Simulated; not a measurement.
Starting geometry of a relaxation: CH3O (intended: SMILES C[O]), every atom displaced at random, sigma 0.40 A.

```xyz
5

C      0.2549     0.6989    -0.2396
O      1.5471    -0.1660    -0.5727
H     -0.4768    -0.2647     0.7572
H     -0.7914     0.8241     0.3855
H     -0.5338    -1.0923    -0.3305
```
Charge 0, spin multiplicity 2.

Level of theory: frozen-core CCSD(T)/def2-TZVP, unrestricted.

After 21 energy evaluations the energy has fallen by 175.9 kcal/mol and it ends as a complex of CHO + H2 (closest contact H4···H5 3.1 Å). Against the start: Newly counted as bonds: H3–H5 (1.37 → 0.74 Å). The end point (C1): minimum of the loosely bound pieces.

Final geometry:
```xyz
5

C      0.6176     0.9776    -0.6048
O      1.7907     0.8663    -0.5253
H     -1.2030    -1.5697     0.8179
H     -0.0483     1.3133     0.2354
H     -1.1571    -1.5875     0.0766
```

Another start of this set ends 10.3 kcal/mol lower at this level (the intended structure, SMILES C[O]; Cs). At the end point <S²> of the reference = 0.77. Which piece holds the spin is not read from the run. Distances between the pieces and their soft modes are only loosely converged. Bonds are judged by distance (1.2 times the sum of covalent radii, 1.32 for bridging hydrogen, 1.5 where pieces are held stiffly; atoms across a flat four-ring of two O, N, S or halogen bridges, and doubly bridged s-block atoms, are not joined).
